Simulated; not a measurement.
Job for the program: FCI/cc-pVDZ on NH2 (SMILES [NH2]), 2S+1 = 2, a point of a bond scan (R = 1.131 Å).

Input:
```yaml
crystal:
  periodic: [false, false, false]
  atoms:
    - {symbol: N, position_ang: [-0.00062152, 0.14186962, 0.00000000]}
    - {symbol: H, position_ang: [-0.88437860, -0.56427012, 0.00000000]}
    - {symbol: H, position_ang: [0.80838769, -0.49301171, 0.00000000]}
basis:
  gaussian:
    orbitals: cc-pVDZ
magnetization: {spin_polarized: false, initial_magnetization: 1}
correlation: {method: fci, electrons: outside_noble_gas}
```

Output:

```
WARN dft: RAYON_NUM_THREADS=1 ignored (pool sized by the plan → 1); use --threads N
Functional definition: HF
integrals: 0.00 GiB planned
419 factors; integrals over basis functions are off by at most 1.5e-7 eV
mean field: 0.05 GiB planned
mean field evaluation 1: about -1511.1883 eV, gradient 1.4e1 eV
mean field evaluation 2: about -1511.1881 eV, gradient 1.4e1 eV
mean field evaluation 4: about -1511.6995 eV, gradient 1.4e0 eV
mean field evaluation 8: about -1511.7063 eV, gradient 3.2e-4 eV
mean field -1511.70629774 eV, -55.5541817708 hartree, gradient 1.2e-6 eV, S^2 0.750000; 0 other end points of the search recorded, 0 dependent functions left out
mean field evaluation 16: about -1511.8264 eV, gradient 2.9e-1 eV
1 core orbitals not correlated
reference -1511.70629774 eV, -55.5541817708 hartree; 4, 3 occupied and 19, 20 virtual orbitals, 419 factors
configuration interaction: 2.09 GiB planned
state -1516.44485317 eV, -55.7283204707 hartree
Total energy: -1516.44485317 eV, -55.7283204707 hartree
```

Self-consistency was reached.

Cost: around 60 core-seconds (rough).
